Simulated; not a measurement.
## Molecular dynamics of C5H9F

Input:

```yaml
crystal:
  periodic: [false, false, false]
  atoms:
    - { symbol: C, position_ang: [1.39123, -0.253605, 2.203177] }
    - { symbol: C, position_ang: [0.615099, -0.678821, 0.957001] }
    - { symbol: C, position_ang: [0.42017, 0.139234, -0.117192] }
    - { symbol: F, position_ang: [0.913559, 1.430497, -0.135126] }
    - { symbol: C, position_ang: [-0.3742, -0.250533, -1.393388] }
    - { symbol: C, position_ang: [-1.660502, 0.621323, -1.563928] }
    - { symbol: H, position_ang: [1.754935, 0.787109, 2.088877] }
    - { symbol: H, position_ang: [0.754665, -0.30332, 3.113308] }
    - { symbol: H, position_ang: [2.268573, -0.91355, 2.378768] }
    - { symbol: H, position_ang: [0.197258, -1.699251, 0.928882] }
    - { symbol: H, position_ang: [-0.646181, -1.324566, -1.325051] }
    - { symbol: H, position_ang: [0.276867, -0.120165, -2.287233] }
    - { symbol: H, position_ang: [-1.392038, 1.694899, -1.620919] }
    - { symbol: H, position_ang: [-2.19674, 0.343283, -2.492897] }
    - { symbol: H, position_ang: [-2.344596, 0.476766, -0.70478] }
basis:
  gaussian: { orbitals: STO-3G }
hamiltonian:
  xc: revpbe
  dispersion: d4
md:
  timestep: 0.25
  n_steps: 500
  ensemble: nve
  temperature: 100.0
  initial_velocities: maxwell_boltzmann
  seed: 478433
  masses: [{ species: H, mass: 2.014 }]
scf:
  lower_state_search: "off"
```

Run as:

```bash
$ dft run input.yaml --threads 1 --pin off --max-ram 2048MiB --backend cpu --events-out ev --progress --plain --runs-dir out
```

It starts from a relaxed structure.

Output, in part (step lines, the closing report, with atoms numbered from 0):

```
md step     0: t =     0.00 fs  T =   100.0 K  F+E_penalty+E_count = -7944.11098354 eV  E_kin = 0.168038 eV  conserved = -7943.94294554 eV  (14 SCF iters)
md step     1: t =     0.25 fs  T =    99.4 K  F+E_penalty+E_count = -7944.11002962 eV  E_kin = 0.167086 eV  conserved = -7943.94294386 eV  (13 SCF iters)
md step     2: t =     0.50 fs  T =    97.7 K  F+E_penalty+E_count = -7944.10718448 eV  E_kin = 0.164248 eV  conserved = -7943.94293671 eV  (13 SCF iters)
md step     3: t =     0.75 fs  T =    95.0 K  F+E_penalty+E_count = -7944.10256601 eV  E_kin = 0.159642 eV  conserved = -7943.94292439 eV  (13 SCF iters)
md step     4: t =     1.00 fs  T =    91.3 K  F+E_penalty+E_count = -7944.09637437 eV  E_kin = 0.153467 eV  conserved = -7943.94290747 eV  (13 SCF iters)
md step     5: t =     1.25 fs  T =    86.9 K  F+E_penalty+E_count = -7944.08888264 eV  E_kin = 0.145996 eV  conserved = -7943.94288680 eV  (13 SCF iters)
md step     6: t =     1.50 fs  T =    81.9 K  F+E_penalty+E_count = -7944.08042306 eV  E_kin = 0.137560 eV  conserved = -7943.94286349 eV  (13 SCF iters)
md step     7: t =     1.75 fs  T =    76.5 K  F+E_penalty+E_count = -7944.07136939 eV  E_kin = 0.128531 eV  conserved = -7943.94283881 eV  (13 SCF iters)
[... lines left out ...]
md step   497: t =   124.25 fs  T =    36.8 K  F+E_penalty+E_count = -7944.00466708 eV  E_kin = 0.061871 eV  conserved = -7943.94279606 eV  (13 SCF iters)
md step   498: t =   124.50 fs  T =    40.2 K  F+E_penalty+E_count = -7944.01043955 eV  E_kin = 0.067627 eV  conserved = -7943.94281304 eV  (13 SCF iters)
md step   499: t =   124.75 fs  T =    43.8 K  F+E_penalty+E_count = -7944.01639851 eV  E_kin = 0.073568 eV  conserved = -7943.94283040 eV  (13 SCF iters)
md step   500: t =   125.00 fs  T =    47.3 K  F+E_penalty+E_count = -7944.02226788 eV  E_kin = 0.079420 eV  conserved = -7943.94284745 eV  (13 SCF iters)
Total energy: -7944.02230291 eV, -291.9374349801 hartree
Atom 0 at     1.397390    -0.246859     2.243588 Å, force    -1.119084    -0.201601    -0.428561 eV/Å
Atom 1 at     0.619255    -0.667366     0.973877 Å, force     0.326337     0.533327    -0.020861 eV/Å
Atom 2 at     0.426715     0.129524    -0.117022 Å, force    -0.242643    -0.064092    -0.047075 eV/Å
Atom 3 at     0.925417     1.410728    -0.152649 Å, force     0.076997     0.426667     0.010379 eV/Å
Atom 4 at    -0.371862    -0.237227    -1.411363 Å, force     0.150179     0.695206    -0.466611 eV/Å
Atom 5 at    -1.694449     0.624857    -1.568840 Å, force     0.968171    -0.326833     0.289944 eV/Å
Atom 6 at     1.775775     0.785212     2.104607 Å, force     0.107054    -0.034803     0.178358 eV/Å
Atom 7 at     0.718684    -0.288505     3.143900 Å, force     0.459949     0.106607    -0.421125 eV/Å
Atom 8 at     2.228534    -0.953176     2.405695 Å, force     0.351539    -0.018694     0.203442 eV/Å
Atom 9 at     0.255209    -1.685284     0.886298 Å, force    -0.327815    -0.752866     0.245177 eV/Å
Atom 10 at    -0.629637    -1.304974    -1.445872 Å, force    -0.047103    -0.454016     0.295981 eV/Å
Atom 11 at     0.303361    -0.047377    -2.286339 Å, force    -0.239341     0.026866     0.143883 eV/Å
Atom 12 at    -1.434501     1.702579    -1.610485 Å, force    -0.120776    -0.058314    -0.062719 eV/Å
Atom 13 at    -2.249938     0.328318    -2.477684 Å, force     0.009202     0.043199    -0.077789 eV/Å
Atom 14 at    -2.318643     0.439825    -0.682038 Å, force    -0.352666     0.079348     0.157576 eV/Å
Dipole moment:    -0.061335    -0.045642    -0.077612 e Å
```

The steps, from the saved trajectory:

```json
{"time (fs)": "0", "T (K)": "100", "potential energy less start (eV)": "0.000", "conserved less start (meV/atom)": "0.00"}
{"time (fs)": "4", "T (K)": "45", "potential energy less start (eV)": "0.092", "conserved less start (meV/atom)": "0.01"}
{"time (fs)": "8", "T (K)": "37", "potential energy less start (eV)": "0.106", "conserved less start (meV/atom)": "0.01"}
{"time (fs)": "12", "T (K)": "55", "potential energy less start (eV)": "0.076", "conserved less start (meV/atom)": "0.01"}
{"time (fs)": "16", "T (K)": "48", "potential energy less start (eV)": "0.088", "conserved less start (meV/atom)": "0.01"}
{"time (fs)": "20", "T (K)": "57", "potential energy less start (eV)": "0.073", "conserved less start (meV/atom)": "0.00"}
{"time (fs)": "24", "T (K)": "28", "potential energy less start (eV)": "0.121", "conserved less start (meV/atom)": "0.01"}
{"time (fs)": "28", "T (K)": "60", "potential energy less start (eV)": "0.068", "conserved less start (meV/atom)": "0.01"}
{"time (fs)": "32", "T (K)": "55", "potential energy less start (eV)": "0.075", "conserved less start (meV/atom)": "0.01"}
{"time (fs)": "36", "T (K)": "35", "potential energy less start (eV)": "0.109", "conserved less start (meV/atom)": "0.01"}
{"time (fs)": "40", "T (K)": "70", "potential energy less start (eV)": "0.050", "conserved less start (meV/atom)": "0.00"}
{"time (fs)": "44", "T (K)": "40", "potential energy less start (eV)": "0.101", "conserved less start (meV/atom)": "0.01"}
{"time (fs)": "48", "T (K)": "42", "potential energy less start (eV)": "0.097", "conserved less start (meV/atom)": "0.01"}
{"time (fs)": "52", "T (K)": "57", "potential energy less start (eV)": "0.073", "conserved less start (meV/atom)": "0.01"}
{"time (fs)": "56", "T (K)": "53", "potential energy less start (eV)": "0.080", "conserved less start (meV/atom)": "0.01"}
{"time (fs)": "60", "T (K)": "63", "potential energy less start (eV)": "0.063", "conserved less start (meV/atom)": "0.00"}
{"time (fs)": "64", "T (K)": "30", "potential energy less start (eV)": "0.118", "conserved less start (meV/atom)": "0.01"}
{"time (fs)": "68", "T (K)": "49", "potential energy less start (eV)": "0.086", "conserved less start (meV/atom)": "0.01"}
{"time (fs)": "72", "T (K)": "54", "potential energy less start (eV)": "0.077", "conserved less start (meV/atom)": "0.00"}
{"time (fs)": "76", "T (K)": "29", "potential energy less start (eV)": "0.120", "conserved less start (meV/atom)": "0.01"}
{"time (fs)": "80", "T (K)": "60", "potential energy less start (eV)": "0.067", "conserved less start (meV/atom)": "0.00"}
{"time (fs)": "84", "T (K)": "43", "potential energy less start (eV)": "0.095", "conserved less start (meV/atom)": "0.01"}
{"time (fs)": "88", "T (K)": "49", "potential energy less start (eV)": "0.086", "conserved less start (meV/atom)": "0.01"}
{"time (fs)": "92", "T (K)": "56", "potential energy less start (eV)": "0.074", "conserved less start (meV/atom)": "0.01"}
{"time (fs)": "96", "T (K)": "51", "potential energy less start (eV)": "0.083", "conserved less start (meV/atom)": "0.01"}
{"time (fs)": "100", "T (K)": "68", "potential energy less start (eV)": "0.054", "conserved less start (meV/atom)": "0.00"}
{"time (fs)": "104", "T (K)": "36", "potential energy less start (eV)": "0.108", "conserved less start (meV/atom)": "0.01"}
{"time (fs)": "108", "T (K)": "49", "potential energy less start (eV)": "0.086", "conserved less start (meV/atom)": "0.01"}
{"time (fs)": "112", "T (K)": "71", "potential energy less start (eV)": "0.049", "conserved less start (meV/atom)": "0.00"}
{"time (fs)": "116", "T (K)": "46", "potential energy less start (eV)": "0.091", "conserved less start (meV/atom)": "0.01"}
{"time (fs)": "120", "T (K)": "48", "potential energy less start (eV)": "0.088", "conserved less start (meV/atom)": "0.00"}
{"time (fs)": "124", "T (K)": "34", "potential energy less start (eV)": "0.112", "conserved less start (meV/atom)": "0.01"}
```

The run went to its last step. The conserved energy stayed within 0.015 meV per atom of its start (net change 0.0066 meV per atom), so the integration is sound. Over the second half the temperature averaged 0.48 of the 100 K drawn at the start: a run that starts near a minimum puts about half its kinetic energy into the potential. A run of 0.12 ps of so small a system gives no equilibrium averages. Limits of this set-up: minimal basis.

The same pairs are bonded in the first frame and the last. Pairs count as bonded within 1.25 times the sum of covalent radii (0.12 Å more for H–H).

Last frame:

```xyz
15
Properties=species:S:1:pos:R:3
C 1.397 -0.247 2.244
C 0.619 -0.667 0.974
C 0.427 0.130 -0.117
F 0.925 1.411 -0.153
C -0.372 -0.237 -1.411
C -1.694 0.625 -1.569
H 1.776 0.785 2.105
H 0.719 -0.288 3.144
H 2.228 -0.953 2.406
H 0.255 -1.685 0.886
H -0.630 -1.305 -1.446
H 0.303 -0.047 -2.286
H -1.435 1.703 -1.611
H -2.250 0.328 -2.478
H -2.319 0.440 -0.682
```

Time of the run: 16 min on 1 thread of Arm Neoverse V2 (shared host), peak memory 0.085 GiB.
